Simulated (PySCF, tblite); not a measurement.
# CH₈BN, a complex of two parts: NMR shifts, interaction energy, spin-spin couplings and core binding energies, part 3 of 4

tblite 0.8.0 and PySCF 2.14.0. Atoms count from 0, parts from 1. The steps go on from the part before.

### Step 7. Interaction energy: PBE0-D3(BJ)/def2-TZVPD

The job: settings as JSON, then the geometry in Å.

```
{"job": {"kind": "inter", "xc": "PBE0", "basis": "def2-TZVPD", "disp": "d3bj"}, "charge": 0, "multiplicity": 1, "parts": [{"atoms": "0-3", "charge": 0, "multiplicity": 1}, {"atoms": "4-10", "charge": 0, "multiplicity": 1}]}
B      0.258502     0.308308    -0.142190
H     -0.679123    -0.177078    -0.706306
H      1.288517    -0.297492    -0.095381
H      0.059061     1.191152     0.646355
C      0.680139     1.484611    -2.252370
N     -0.494479     2.090640    -2.774841
H      0.828254     0.484411    -2.649896
H      1.566961     2.084228    -2.469193
H      0.721155     1.442444    -1.107887
H     -0.634343     3.028872    -2.427236
H     -1.321983     1.546326    -2.573394
```

With the program's defaults for keys left out, this is: PBE0-D3(BJ)/def2-TZVPD interaction energy, counterpoise and uncorrected, gas phase.

Log:

```text
part 1, own basis, geometry of the cluster
coarse grid: 2952 points
cycle   1  E = -26.5608041718  dE = -2.388e-01  |g| = 8.854e-02  |ddm| = 1.105e+00
cycle   2  E = -26.5634845840  dE = -2.680e-03  |g| = 2.972e-02  |ddm| = 1.281e-01
cycle   3  E = -26.5637865951  dE = -3.020e-04  |g| = 9.357e-03  |ddm| = 3.184e-02
cycle   4  E = -26.5638152026  dE = -2.861e-05  |g| = 1.003e-03  |ddm| = 8.353e-03
cycle   5  E = -26.5638155307  dE = -3.282e-07  |g| = 1.930e-04  |ddm| = 9.804e-04
final grid: 27328 points
cycle   6  E = -26.5628649209  dE = -1.061e-05  |g| = 2.251e-03  |ddm| = 1.752e-02
cycle   7  E = -26.5628658057  dE = -8.848e-07  |g| = 1.412e-03  |ddm| = 2.812e-03
cycle   8  E = -26.5628664525  dE = -6.468e-07  |g| = 3.140e-05  |ddm| = 1.215e-03
cycle   9  E = -26.5628664529  dE = -3.829e-10  |g| = 4.312e-06  |ddm| = 3.494e-05
converged SCF energy = -26.5628664529

part 2, own basis, geometry of the cluster
coarse grid: 5248 points
cycle   1  E = -95.7553116157  dE =  1.223e-02  |g| = 3.432e-01  |ddm| = 1.719e+00
cycle   2  E = -95.7371850968  dE =  1.813e-02  |g| = 4.579e-01  |ddm| = 1.055e+00
cycle   3  E = -95.7833611063  dE = -4.618e-02  |g| = 2.972e-02  |ddm| = 5.335e-01
cycle   4  E = -95.7835063184  dE = -1.452e-04  |g| = 1.317e-02  |ddm| = 3.146e-02
cycle   5  E = -95.7835412335  dE = -3.492e-05  |g| = 3.282e-03  |ddm| = 8.426e-03
cycle   6  E = -95.7835436177  dE = -2.384e-06  |g| = 2.829e-04  |ddm| = 3.071e-03
final grid: 49064 points
cycle   7  E = -95.7761302579  dE = -2.551e-05  |g| = 6.122e-03  |ddm| = 9.059e-02
cycle   8  E = -95.7761250692  dE =  5.189e-06  |g| = 7.834e-03  |ddm| = 1.303e-02
cycle   9  E = -95.7761385512  dE = -1.348e-05  |g| = 4.816e-04  |ddm| = 7.271e-03
cycle  10  E = -95.7761385939  dE = -4.269e-08  |g| = 1.848e-04  |ddm| = 4.383e-04
cycle  11  E = -95.7761386010  dE = -7.056e-09  |g| = 2.703e-05  |ddm| = 1.197e-04
cycle  12  E = -95.7761386012  dE = -1.806e-10  |g| = 3.716e-06  |ddm| = 3.998e-05
converged SCF energy = -95.7761386012

part 1, own basis, relaxed alone
coarse grid: 2952 points
cycle   1  E = -26.5641138137  dE = -2.388e-01  |g| = 8.483e-02  |ddm| = 1.108e+00
cycle   2  E = -26.5665925030  dE = -2.479e-03  |g| = 2.929e-02  |ddm| = 1.264e-01
cycle   3  E = -26.5668741466  dE = -2.816e-04  |g| = 1.031e-02  |ddm| = 3.372e-02
cycle   4  E = -26.5669090953  dE = -3.495e-05  |g| = 4.134e-04  |ddm| = 8.920e-03
cycle   5  E = -26.5669091598  dE = -6.453e-08  |g| = 1.344e-05  |ddm| = 6.870e-04
final grid: 27328 points
cycle   6  E = -26.5658787133  dE = -1.083e-05  |g| = 2.231e-03  |ddm| = 1.703e-02
cycle   7  E = -26.5658795956  dE = -8.823e-07  |g| = 1.388e-03  |ddm| = 2.757e-03
cycle   8  E = -26.5658802168  dE = -6.212e-07  |g| = 2.947e-05  |ddm| = 1.198e-03
cycle   9  E = -26.5658802171  dE = -3.347e-10  |g| = 3.838e-06  |ddm| = 3.260e-05
converged SCF energy = -26.5658802171

part 2, own basis, relaxed alone
coarse grid: 5248 points
cycle   1  E = -95.7584208104  dE = -1.161e-02  |g| = 3.383e-01  |ddm| = 1.728e+00
cycle   2  E = -95.7421127336  dE =  1.631e-02  |g| = 4.458e-01  |ddm| = 1.137e+00
cycle   3  E = -95.7858243121  dE = -4.371e-02  |g| = 3.350e-02  |ddm| = 5.806e-01
cycle   4  E = -95.7860084265  dE = -1.841e-04  |g| = 1.477e-02  |ddm| = 3.230e-02
cycle   5  E = -95.7860530231  dE = -4.460e-05  |g| = 3.265e-03  |ddm| = 9.433e-03
cycle   6  E = -95.7860554031  dE = -2.380e-06  |g| = 2.760e-04  |ddm| = 3.188e-03
final grid: 49064 points
cycle   7  E = -95.7789146122  dE = -2.446e-05  |g| = 6.208e-03  |ddm| = 8.332e-02
cycle   8  E = -95.7789102168  dE =  4.395e-06  |g| = 7.631e-03  |ddm| = 1.403e-02
cycle   9  E = -95.7789232063  dE = -1.299e-05  |g| = 5.626e-04  |ddm| = 7.660e-03
cycle  10  E = -95.7789232642  dE = -5.795e-08  |g| = 1.979e-04  |ddm| = 5.363e-04
cycle  11  E = -95.7789232722  dE = -8.025e-09  |g| = 2.542e-05  |ddm| = 1.306e-04
cycle  12  E = -95.7789232724  dE = -1.528e-10  |g| = 3.227e-06  |ddm| = 3.670e-05
converged SCF energy = -95.7789232724

cluster
final grid: 76384 points
cycle   1  E = -122.3464218123  dE = -3.978e-02  |g| = 1.323e-01  |ddm| = 1.231e+00
cycle   2  E = -122.3452783614  dE =  1.143e-03  |g| = 1.542e-01  |ddm| = 4.654e-01
cycle   3  E = -122.3517659785  dE = -6.488e-03  |g| = 1.781e-02  |ddm| = 1.641e-01
cycle   4  E = -122.3518337858  dE = -6.781e-05  |g| = 6.102e-03  |ddm| = 3.578e-02
cycle   5  E = -122.3518422038  dE = -8.418e-06  |g| = 2.037e-03  |ddm| = 1.334e-02
cycle   6  E = -122.3518431970  dE = -9.932e-07  |g| = 3.473e-04  |ddm| = 2.381e-03
cycle   7  E = -122.3518432291  dE = -3.211e-08  |g| = 5.931e-05  |ddm| = 6.005e-04
cycle   8  E = -122.3518432303  dE = -1.222e-09  |g| = 1.114e-05  |ddm| = 1.937e-04
cycle   9  E = -122.3518432304  dE = -4.405e-11  |g| = 2.125e-06  |ddm| = 3.586e-05
converged SCF energy = -122.3518432304

part 1 in the basis of the cluster
final grid: 76384 points
cycle   1  E = -26.5629212945  dE = -5.144e-05  |g| = 5.310e-04  |ddm| = 4.032e-01
cycle   2  E = -26.5629213914  dE = -9.689e-08  |g| = 9.126e-05  |ddm| = 2.123e-02
cycle   3  E = -26.5629213939  dE = -2.510e-09  |g| = 3.343e-05  |ddm| = 1.390e-03
cycle   4  E = -26.5629213943  dE = -4.009e-10  |g| = 3.082e-06  |ddm| = 1.406e-04
converged SCF energy = -26.5629213943

part 2 in the basis of the cluster
final grid: 76384 points
cycle   1  E = -95.7762589991  dE = -1.244e-04  |g| = 8.572e-04  |ddm| = 6.821e-01
cycle   2  E = -95.7762594063  dE = -4.071e-07  |g| = 3.814e-04  |ddm| = 4.362e-02
cycle   3  E = -95.7762594156  dE = -9.366e-09  |g| = 3.411e-04  |ddm| = 3.394e-03
cycle   4  E = -95.7762594395  dE = -2.390e-08  |g| = 1.329e-05  |ddm| = 8.118e-04
cycle   5  E = -95.7762594396  dE = -3.840e-11  |g| = 6.222e-06  |ddm| = 6.237e-05
converged SCF energy = -95.7762594396

Interaction energy (kcal/mol)
  counterpoise       -9.283
  uncorrected        -9.394
  dispersion part    -1.338
  deformation         3.638
  binding            -5.645

Decomposition of the uncorrected value (kcal/mol)
  electrostatic     -12.160
  Pauli              32.467
  orbital           -28.364
  dispersion         -1.338

Charge of each part in the cluster: -0.107 0.107
```

Run time: 8.8 s. Hardware: 1 thread of AMD EPYC 9R45, shared host; peak memory 0.86 GiB.

In short: -9.28 kcal/mol with counterpoise, basis-set superposition error 0.11.

### Step 8. Spin-spin couplings: B3LYP/pcJ-1

The job, as its differences from that of step 7:

```diff
@@ -1,2 +1,2 @@
-{"job": {"kind": "inter", "xc": "PBE0", "basis": "def2-TZVPD", "disp": "d3bj"}, "charge": 0, "multiplicity": 1, "parts": [{"atoms": "0-3", "charge": 0, "multiplicity": 1}, {"atoms": "4-10", "charge": 0, "multiplicity": 1}]}
+{"job": {"kind": "j", "xc": "B3LYP", "basis": "pcJ-1"}, "charge": 0, "multiplicity": 1, "parts": [{"atoms": "0-3", "charge": 0, "multiplicity": 1}, {"atoms": "4-10", "charge": 0, "multiplicity": 1}]}
 B      0.258502     0.308308    -0.142190
```

With the program's defaults for keys left out, this is: B3LYP/pcJ-1 indirect spin-spin coupling, non-relativistic, gas phase.

Log:

```text
coarse grid: 8200 points
cycle   1  E = -122.4353884520  dE = -1.183e-01  |g| = 3.555e-01  |ddm| = 2.189e+00
cycle   2  E = -122.4299766900  dE =  5.412e-03  |g| = 4.170e-01  |ddm| = 6.002e-01
cycle   3  E = -122.4661505439  dE = -3.617e-02  |g| = 6.156e-02  |ddm| = 3.114e-01
cycle   4  E = -122.4669641507  dE = -8.136e-04  |g| = 1.954e-02  |ddm| = 6.497e-02
cycle   5  E = -122.4670795618  dE = -1.154e-04  |g| = 3.279e-03  |ddm| = 1.945e-02
cycle   6  E = -122.4670822772  dE = -2.715e-06  |g| = 8.320e-04  |ddm| = 3.213e-03
final grid: 76384 points
cycle   7  E = -122.4864769671  dE = -5.168e-05  |g| = 4.543e-03  |ddm| = 1.328e-02
cycle   8  E = -122.4864738190  dE =  3.148e-06  |g| = 5.936e-03  |ddm| = 6.917e-03
cycle   9  E = -122.4864813391  dE = -7.520e-06  |g| = 5.260e-04  |ddm| = 4.091e-03
cycle  10  E = -122.4864813927  dE = -5.364e-08  |g| = 2.685e-04  |ddm| = 6.299e-04
cycle  11  E = -122.4864814125  dE = -1.978e-08  |g| = 3.542e-05  |ddm| = 2.294e-04
cycle  12  E = -122.4864814128  dE = -2.574e-10  |g| = 1.136e-05  |ddm| = 2.916e-05
converged SCF energy = -122.4864814128

Indirect spin-spin couplings (Hz)
  i      j    bonds     total        FC       PSO       DSO        SD
  0 B    1 H    1    139.962   140.467    -1.155     0.258     0.391
  0 B    2 H    1    140.413   140.886    -1.091     0.213     0.405
  0 B    3 H    1    134.383   134.843    -1.047     0.218     0.368
  0 B    6 H   99      0.667     0.669    -0.084     0.110    -0.028
  0 B    8 H   99     10.892     8.513     0.476     1.092     0.810
  0 B    9 H   99     -0.170    -0.120     0.181    -0.215    -0.016
  1 H    2 H    2     -2.917    -2.731     1.894    -2.080         -
  1 H    3 H    2     -1.908    -1.712     1.834    -2.030         -
  1 H    4 C   99      2.411     2.379    -0.023     0.108    -0.053
  1 H    5 N   99     -0.179    -0.179    -0.041    -0.004     0.044
  1 H    6 H   99      1.516     1.500    -0.695     0.710         -
  1 H    7 H   99      1.990     2.068     1.447    -1.525         -
  1 H    8 H   99     -0.670    -0.882    -0.045     0.257         -
  1 H    9 H   99     -0.189    -0.066     0.758    -0.881         -
  1 H   10 H   99     -0.173    -0.292    -1.507     1.627         -
  2 H    3 H    2     -0.388    -0.206     1.965    -2.148         -
  2 H    4 C   99      4.177     4.111     0.091     0.032    -0.057
  2 H    6 H   99      0.443     0.448    -0.518     0.514         -
  2 H    7 H   99     -0.869    -0.816     0.462    -0.515         -
  2 H    8 H   99     -3.638    -3.877    -0.500     0.740         -
  2 H    9 H   99     -0.300    -0.184     0.981    -1.098         -
  3 H    4 C   99      5.364     5.349     0.067    -0.035    -0.017
  3 H    5 N   99     -0.214    -0.246    -0.008     0.043    -0.003
  3 H    6 H   99      0.717     0.799     1.061    -1.143         -
  3 H    7 H   99     -1.758    -1.701     0.728    -0.785         -
  3 H    8 H   99     -9.706    -9.989    -1.415     1.698         -
  3 H    9 H   99      0.203     0.298    -0.063    -0.032         -
  4 C    5 N    1     -4.446    -5.018     0.949    -0.054    -0.323
  4 C    6 H    1    160.397   159.056     0.376     0.635     0.329
  4 C    7 H    1    149.490   148.094     0.545     0.617     0.234
  4 C    8 H    1     95.597    93.509     1.236     0.927    -0.076
  4 C    9 H    2     -3.928    -3.642     0.263    -0.603     0.053
  4 C   10 H    2     -4.072    -3.856     0.290    -0.577     0.072
  5 N    6 H    2     -2.907    -2.897    -0.152     0.153    -0.011
  5 N    7 H    2     -2.220    -2.205    -0.164     0.154    -0.005
  5 N    8 H    2     -0.293    -0.027    -0.402     0.135    -0.000
  5 N    9 H    1    -72.511   -69.234    -2.823    -0.222    -0.232
  5 N   10 H    1    -73.214   -70.078    -2.691    -0.223    -0.222
  6 H    7 H    2    -14.494   -14.485     2.781    -2.790         -
  6 H    8 H    2     -3.690    -3.795     2.182    -2.077         -
  6 H    9 H    3     18.958    19.147     3.808    -3.997         -
  6 H   10 H    3      3.428     3.640     0.861    -1.073         -
  7 H    8 H    2    -16.992   -17.093     1.396    -1.294         -
  8 H    9 H    3      2.082     2.219     0.651    -0.788         -
  8 H   10 H    3      1.628     1.841     0.907    -1.120         -

== part 1 alone, relaxed ==
coarse grid: 2952 points
cycle   1  E = -26.6063023309  dE = -2.445e-01  |g| = 1.005e-01  |ddm| = 1.278e+00
cycle   2  E = -26.6091141904  dE = -2.812e-03  |g| = 3.930e-02  |ddm| = 1.535e-01
cycle   3  E = -26.6096441813  dE = -5.300e-04  |g| = 1.329e-02  |ddm| = 4.865e-02
cycle   4  E = -26.6097018025  dE = -5.762e-05  |g| = 5.120e-04  |ddm| = 1.179e-02
cycle   5  E = -26.6097018779  dE = -7.544e-08  |g| = 9.275e-06  |ddm| = 5.479e-04
final grid: 27328 points
cycle   6  E = -26.6164130051  dE = -1.754e-05  |g| = 1.367e-03  |ddm| = 4.246e-03
cycle   7  E = -26.6164132520  dE = -2.468e-07  |g| = 6.845e-04  |ddm| = 1.578e-03
cycle   8  E = -26.6164134055  dE = -1.535e-07  |g| = 1.462e-04  |ddm| = 7.190e-04
cycle   9  E = -26.6164134121  dE = -6.595e-09  |g| = 2.332e-06  |ddm| = 1.271e-04
cycle  10  E = -26.6164134121  dE = -2.373e-12  |g| = 4.167e-07  |ddm| = 2.955e-06
converged SCF energy = -26.6164134121

Indirect spin-spin couplings (Hz)
  i      j    bonds     total        FC       PSO       DSO        SD
  0 B    1 H    1    139.141   140.290    -1.691    -0.059     0.601
  0 B    2 H    1    139.143   140.292    -1.691    -0.059     0.601
  0 B    3 H    1    139.144   140.294    -1.691    -0.059     0.601
  1 H    2 H    2      2.856     3.063     2.188    -2.566     0.171
  1 H    3 H    2      2.857     3.064     2.189    -2.566     0.171
  2 H    3 H    2      2.857     3.064     2.189    -2.566     0.171

== part 2 alone, relaxed ==
coarse grid: 5248 points
cycle   1  E = -95.8206105808  dE = -1.595e-02  |g| = 3.837e-01  |ddm| = 1.741e+00
cycle   2  E = -95.7992292870  dE =  2.138e-02  |g| = 5.054e-01  |ddm| = 6.518e-01
cycle   3  E = -95.8543525962  dE = -5.512e-02  |g| = 3.560e-02  |ddm| = 3.571e-01
cycle   4  E = -95.8545312404  dE = -1.786e-04  |g| = 1.659e-02  |ddm| = 2.762e-02
cycle   5  E = -95.8545856912  dE = -5.445e-05  |g| = 4.255e-03  |ddm| = 1.101e-02
cycle   6  E = -95.8545895703  dE = -3.879e-06  |g| = 2.195e-04  |ddm| = 2.513e-03
final grid: 49064 points
cycle   7  E = -95.8679786959  dE = -3.217e-05  |g| = 4.825e-03  |ddm| = 8.399e-03
cycle   8  E = -95.8679754821  dE =  3.214e-06  |g| = 6.185e-03  |ddm| = 7.133e-03
cycle   9  E = -95.8679840591  dE = -8.577e-06  |g| = 3.449e-04  |ddm| = 4.041e-03
cycle  10  E = -95.8679840678  dE = -8.676e-09  |g| = 2.681e-04  |ddm| = 3.119e-04
cycle  11  E = -95.8679840821  dE = -1.436e-08  |g| = 1.857e-05  |ddm| = 1.456e-04
cycle  12  E = -95.8679840822  dE = -6.344e-11  |g| = 1.590e-06  |ddm| = 1.362e-05
converged SCF energy = -95.8679840822

Indirect spin-spin couplings (Hz)
  i      j    bonds     total        FC       PSO       DSO        SD
  0 C    1 N    1     -4.589    -3.586    -0.210    -0.048    -0.745
  0 C    2 H    1    138.326   136.752     0.846     0.564     0.164
  0 C    3 H    1    139.104   137.539     0.836     0.564     0.165
  0 C    4 H    1    133.077   131.444     0.911     0.571     0.150
  0 C    5 H    2     -2.335    -2.447     0.621    -0.572     0.064
  0 C    6 H    2     -2.348    -2.455     0.617    -0.571     0.061
  1 N    2 H    2     -2.765    -2.623    -0.291     0.145     0.003
  1 N    3 H    2     -3.255    -3.123    -0.281     0.145     0.004
  1 N    4 H    2      0.297     0.354    -0.285     0.202     0.027
  1 N    5 H    1    -66.048   -62.628    -2.990    -0.201    -0.230
  1 N    6 H    1    -66.099   -62.675    -2.991    -0.202    -0.231
  2 H    3 H    2    -15.457   -15.731     2.750    -2.775     0.299
  2 H    4 H    2    -10.741   -11.041     2.820    -2.822     0.302
  2 H    5 H    3     18.204    18.374     3.836    -3.994    -0.012
  2 H    6 H    3      3.536     3.619     0.943    -1.119     0.092
  3 H    4 H    2    -10.355   -10.657     2.825    -2.828     0.304
  4 H    5 H    3      2.770     2.943     1.022    -1.272     0.077
  4 H    6 H    3      1.903     2.103     1.126    -1.386     0.060
```

Run time: 7.1 s. Hardware: 1 thread of AMD EPYC 9R45, shared host; peak memory 0.84 GiB.

A choice of the couplings up to four bonds, sorted by the number of bonds; isotopes 11B, 13C, 1H, 15N:

| pair | bonds | J (Hz) | Fermi contact (Hz) | dihedral (°) |
| --- | --- | --- | --- | --- |
| C4–H6 | 1 | 160.4 | 159.1 | – |
| C4–H7 | 1 | 149.5 | 148.1 | – |
| B0–H2 | 1 | 140.4 | 140.9 | – |
| B0–H1 | 1 | 140.0 | 140.5 | – |
| B0–H3 | 1 | 134.4 | 134.8 | – |
| C4–H8 | 1 | 95.6 | 93.5 | – |
| N5–H10 | 1 | -73.2 | -70.1 | – |
| N5–H9 | 1 | -72.5 | -69.2 | – |
| C4–N5 | 1 | -4.4 | -5.0 | – |
| H7–H8 | 2 | -17.0 | -17.1 | – |
| H6–H7 | 2 | -14.5 | -14.5 | – |
| C4–H10 | 2 | -4.1 | -3.9 | – |
| C4–H9 | 2 | -3.9 | -3.6 | – |
| H6–H8 | 2 | -3.7 | -3.8 | – |
| H1–H2 | 2 | -2.9 | -2.7 | – |
| N5–H6 | 2 | -2.9 | -2.9 | – |
| N5–H7 | 2 | -2.2 | -2.2 | – |
| H1–H3 | 2 | -1.9 | -1.7 | – |
| H6–H9 | 3 | 19.0 | 19.1 | -179 |
| H6–H10 | 3 | 3.4 | 3.6 | 59 |
| H8–H9 | 3 | 2.1 | 2.2 | 57 |
| H8–H10 | 3 | 1.6 | 1.8 | -66 |

The spin-dipole term was solved for some atoms only; pairs without it lack that part.

Quadrupole couplings from the field gradients of the same density:

| atom | isotope | eQq/h (MHz) | η |
| --- | --- | --- | --- |
| N5 | 14N | -5.514 | 0.16 |
| B0 | 11B | 4.999 | 0.02 |

What binding changes (parts relaxed alone, same level, their own basis):

| pair | alone (Hz) | in the cluster | change (Hz) |
| --- | --- | --- | --- |
| C4–H8 | 133.1 | 95.6 | -37.5 |
| C4–H6 | 138.3 | 160.4 | +22.1 |
| C4–H7 | 139.1 | 149.5 | +10.4 |
| N5–H10 | -66.1 | -73.2 | -7.1 |
| H6–H8 | -10.7 | -3.7 | +7.1 |
| H7–H8 | -10.4 | -17.0 | -6.6 |

(Continued in part 4 of 4.)
